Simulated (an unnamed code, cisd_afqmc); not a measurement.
Species: H2O, charge 0, singlet. H2O (SMILES O).
B3LYP-D3(BJ)/def2-TZVP minimum from the unnamed code:
```
O
H 1 0.9627
H 1 0.9627 2 105.24
```
Charge 0, spin multiplicity 1.

Atomisation energy term by term, kcal/mol (programs: unnamed code, cisd_afqmc). UHF or UKS for unpaired electrons; spin-orbit terms are left out. Correlated methods leave the cores frozen. Rows without X2C or -DK are non-relativistic. AFQMC/CISD: phaseless, guided by CISD from CCSD amplitudes; bars are statistical, one sigma. Outlying blocks are dropped, and bars are widened where a walk drifts. Over all cases where full CI ran beside it in this data, AFQMC minus full CI had a median of +0.1 mEh and passed +0.4 mEh in a tenth of the cases. CBS(X,Y): correlation extrapolated as X^-3, Hartree-Fock from the larger set (Q,5: extrapolated as (X+1)exp(-9√X)). A bracket is a step between two methods taken in the basis named. 'core' is core correlation in cc-pwCVTZ, 'X2C' scalar relativity in cc-pVTZ-DK, both at CCSD(T). Full CI freezes restricted core orbitals, also for open shells; the composite that ends in it estimates full CI at the basis-set limit. For partners of very few electrons the exact lower level stands in for a higher one.

| term | basis | kcal/mol |
|---|---|---|
| Hartree-Fock | CBS(cc-pVQZ,cc-pV5Z) | 155.63 |
| CCSD correlation | CBS(cc-pVQZ,cc-pV5Z) | 73.54 |
| (T) | CBS(cc-pVQZ,cc-pV5Z) | 3.66 |
| CCSDT(Q) - CCSD(T) | cc-pV5Z | 0.01 |
| FCI - CCSDT(Q) | cc-pVDZ | 0.03 |
| core correlation | cc-pwCVTZ | 0.43 |
| scalar relativity | X2C, cc-pVTZ-DK | -0.27 |
| minus zero-point energy | B3LYP-D3(BJ)/def2-TZVP, harmonic | -13.28 |
| sum: D0 |  | 219.7 |

The step beyond CCSD(T) by other levels: FCI in cc-pVDZ 0.33; CCSDTQ in cc-pVDZ 0.27; AFQMC/CISD in cc-pVDZ 0.37 ± 0.12; CCSDT(Q) in cc-pVDZ 0.30; CCSDTQ in cc-pVTZ 0.04; AFQMC/CISD in cc-pVTZ 0.09 ± 0.25; CCSDT(Q) in cc-pVTZ 0.06; CCSDT(Q) in cc-pVQZ 0.02 kcal/mol.
